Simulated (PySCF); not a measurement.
Isomers of C5H6O, mass 82.042 u with the commonest isotopes. Level of theory: PBE0-D3(BJ)/def2-TZVP geometry optimisation, gas phase (PySCF). One conformer each, none proved a minimum here; rigid rotors.

Question: Order these by rotational constant B, largest first.
A. `[CH2:1]=[C:2]=[CH:3][C:4]([CH3:5])=[O:6]` with C2–C3–C4–C5 0°
B. `[CH2:1]=[CH:2][C:3](=[O:4])[CH:5]=[CH2:6]` with C1–C2–C3–O4 0°, C2–C3–C5–C6 180°
C. 3-methylfuran (`Cc1ccoc1`)

Answer: C (3406 MHz), B (2298 MHz), A (2238 MHz).

Question: Order these by rotational constant C, largest first.
A. `[CH2:1]=[C:2]=[CH:3][C:4]([CH3:5])=[O:6]` with C2–C3–C4–C5 0°
B. `[CH2:1]=[CH:2][C:3](=[O:4])[CH:5]=[CH2:6]` with C1–C2–C3–O4 0°, C2–C3–C5–C6 180°
C. 3-methylfuran (`Cc1ccoc1`)

Answer: C (2510 MHz), B (1883 MHz), A (1816 MHz).

Question: Order these by out-of-plane moment Σ m c² = (Ia + Ib − Ic)/2, largest first.
A. `[CH2:1]=[C:2]=[CH:3][C:4]([CH3:5])=[O:6]` with C2–C3–C4–C5 0°
B. 3-methylfuran, `Cc1ccoc1`
C. `[CH2:1]=[CH:2][C:3](=[O:4])[CH:5]=[CH2:6]` with C1–C2–C3–O4 0°, C2–C3–C5–C6 180°

Answer: A (3.29 u·Å²), B (1.56 u·Å²), C (0.00 u·Å²).

```
     SMILES  point group  Ia (u·Å²)  Ib (u·Å²)  Ic (u·Å²)      κ  μa (D)  μb (D)  μc (D)
   Cc1ccoc1           Cs      56.06     148.40     201.33  -0.72    0.80    0.41    0.00
C=C=CC(C)=O           Cs      59.08     225.81     278.30  -0.87    3.28    1.54    0.01
C=CC(=O)C=C          C2v      48.39     219.94     268.32  -0.90    0.00    2.49    0.00
```

Cost: 3 timed runs behind this (PBE0-D3(BJ)/def2-TZVP geometry optimisation; inputs of 12 atoms) took 2.5 to 8.7 min of wall time each, on 1 to 2 threads of Arm Neoverse V2 or Intel Xeon at 2.5 GHz. The hosts were shared with other jobs, which can slow a run.
